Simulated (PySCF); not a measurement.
Several molecules and their computed UV-vis stick spectra, shuffled. Theory: PySCF 2.14.0, density-fitted response routines, TDDFT B3LYP/def2-SVPD, vertical, gas phase, core orbitals frozen in the response. Geometries: GFN2-xTB; one conformer of each isolated species. Triplets are in the Tamm–Dancoff approximation. Ions are computed without counter-ions or solvent.

A. `CO[C@H](F)CF`
B. `C1C[PH2+]CCP1`
C. `C#CCC(=O)F`
D. `C=C(C)[PH2+]CP`
E. `C(#CC(=O)F)C`

Lowest singlet levels (six at most, fewer where fewer were computed) with oscillator strengths:

1. 7.98 eV (f 0.017); 8.42 eV (f 0.006); 8.68 eV (f 0.017); 8.74 eV (f 0.035); 8.83 eV (f 0.050); 8.97 eV (f 0.017); T1 7.78 eV
2. 5.12 eV (f 0.003); 6.12 eV (f 0.017); 6.28 eV (f 0.024); 6.51 eV (f 0.039); 6.55 eV (f 0.139); 6.86 eV (f 0.013); T1 4.16 eV
3. 4.66 eV (f 0.000); 5.65 eV (f 0.000); 5.78 eV (f 0.128); 6.95 eV (f 0.000); 7.38 eV (f 0.002); 7.69 eV (f 0.005); T1 4.29 eV
4. 5.67 eV (f 0.016); 5.91 eV (f 0.005); 6.45 eV (f 0.011); 6.89 eV (f 0.001); 7.16 eV (f 0.006); 7.23 eV (f 0.002); T1 5.06 eV
5. 5.51 eV (f 0.001); 5.57 eV (f 0.001); 5.87 eV (f 0.001); 6.33 eV (f 0.015); 6.51 eV (f 0.036); 6.77 eV (f 0.042); T1 5.40 eV

Problem. Match each spectrum to its molecule.

Solution. 1 = A, 2 = D, 3 = E, 4 = C, 5 = B.
- A: S1 at 7.98 eV, HOMO→LUMO (98%); Löwdin shares by element: HOMO oxygen 60%, carbon 18% or more, hydrogen 6% or more (atoms not listed hold the other 16%); LUMO carbon 41% or more, hydrogen 20% or more (atoms not listed hold the other 39%); HOMO -8.51 and LUMO 0.46 eV.
- B: S1 at 5.51 eV, HOMO→LUMO (100%); Löwdin shares by element: HOMO phosphorus 63% or more, carbon 18% or more, hydrogen 7% or more; LUMO phosphorus 37% or more, hydrogen 24% or more, carbon 11% or more (atoms not listed hold the other 29%); HOMO -10.90 and LUMO -4.62 eV; point group Cs.
- C: S1 at 5.67 eV, HOMO→LUMO (78%), HOMO-2→LUMO (19%); Löwdin shares by element: HOMO carbon 79% or more, oxygen 10%; LUMO carbon 44% or more, oxygen 30%, fluorine 9% (atoms not listed hold the other 17%); HOMO -8.22 and LUMO -1.30 eV.
- D: S1 at 5.12 eV, HOMO→LUMO (98%); Löwdin shares by element: HOMO phosphorus 63% or more, hydrogen 16% or more, carbon 11% or more; LUMO carbon 60% or more, phosphorus 16% or more (atoms not listed hold the other 24%); HOMO -11.58 and LUMO -5.65 eV.
- E: S1 at 4.66 eV, HOMO→LUMO (99%); Löwdin shares by element: HOMO carbon 70% or more, oxygen 19%; LUMO carbon 60% or more, oxygen 24% (atoms not listed hold the other 16%); HOMO -8.33 and LUMO -2.13 eV.

Timing: 5 timed runs behind this (TDDFT B3LYP/def2-SVPD; inputs of 9 to 17 atoms) took 12 to 88 s of wall time each (median 32 s), on one thread of various Arm Neoverse processors (where recorded). Some hosts were shared with other jobs, which can slow a run.
